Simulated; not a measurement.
Molecule: CH6FSi2, charge 0, multiplicity 2. It need not be the lowest isomer of its formula. SMILES: C([SiH2]F)[SiH2]
Structure (B3LYP-D3(BJ)/def2-TZVP minimum search):
```xyz
10

F     -1.2960     0.9095    -1.1472
Si    -1.2900     0.0212     0.1951
C      0.2800    -0.9712     0.2645
Si     1.8859     0.0164     0.1632
H     -1.3773     0.9480     1.3440
H     -2.4861    -0.8475     0.1466
H      0.2698    -1.7220    -0.5307
H      0.2801    -1.5194     1.2161
H      3.0692    -0.8584     0.3794
H      1.8861     1.1147     1.1650
```
Charge 0, spin multiplicity 2.


Property: enthalpy of formation at 298 K (from the atomisation energy, B3LYP-D3(BJ)/def2-TZVP harmonic zero-point and thermal terms from the program, and the atoms' enthalpies of formation in the G2/97 table, which holds older values for B and Si; no spin-orbit terms, and no core term in the frozen-core levels), in kcal/mol. Valence correlation only, unless marked. Open shells are spin-unrestricted. No spin-orbit coupling. Non-relativistic. The coupled-cluster limit lacks core correlation, which all-electron functionals hold. CBS marks a two-point X^-3 extrapolation of the correlation energy; Hartree-Fock from the larger set.

| level | program | enthalpy of formation at 298 K (kcal/mol) |
|---|---|---|
| PBE/def2-TZVPD | unnamed code | -49.2 |
| PBE-D4/def2-TZVPD | unnamed code + dftd4 | -54.2 |
| BLYP/def2-TZVPD | unnamed code | -35.2 |
| revPBE-D3(BJ)/def2-TZVPD | unnamed code + dftd3 | -37.9 |
| r2SCAN/def2-TZVPD | unnamed code | -55.8 |
| B3LYP-D3(BJ)/def2-TZVPD | unnamed code + dftd3 | -54.0 |
| B3LYP-D4/def2-TZVPD | unnamed code + dftd4 | -52.9 |

Problem. What does CCSD(T)/CBS(aug-cc-pV(T+d)Z,aug-cc-pV(Q+d)Z) give?

Solution. -57.4 kcal/mol
